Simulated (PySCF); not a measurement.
Gas-phase reaction: 2 H₃SiCCH + 4 CH₃ = 2 vinylsilane + C₄H₈ (1-butene)

Energies from PySCF (xtb for GFN2), thermal terms from the rigid-rotor harmonic-oscillator model, ideal gas at 1 bar. † marks an energy on the PBE0/def2-TZVP geometry and frequencies; other levels use their own. MP2 freezes the core. Open shells (unrestricted): CH₃ (multiplicity 2); the rest are closed-shell singlets. GFN2 has no spin-polarisation term. B3LYP is the form with VWN-RPA correlation. MP2 isn't extrapolated to the basis-set limit.

```csv
level,"ΔH°(298 K), kJ"
B3LYP/def2-TZVP†,?
GFN2-xTB,-1141
HF/def2-TZVP†,-582
M06-2X/def2-TZVP†,-878
MP2/def2-TZVPP†,-865
PBE/def2-SVP,?
PBE0/def2-SVP†,-929
PBE0/def2-TZVP,?
ωB97M-V/def2-TZVP†,?
```

Problem. Fill in the missing entries.

Solution. 
- B3LYP/def2-TZVP†, ΔH°(298 K), kJ: -815
- PBE/def2-SVP, ΔH°(298 K), kJ: -942
- PBE0/def2-TZVP, ΔH°(298 K), kJ: -878
- ωB97M-V/def2-TZVP†, ΔH°(298 K), kJ: -888
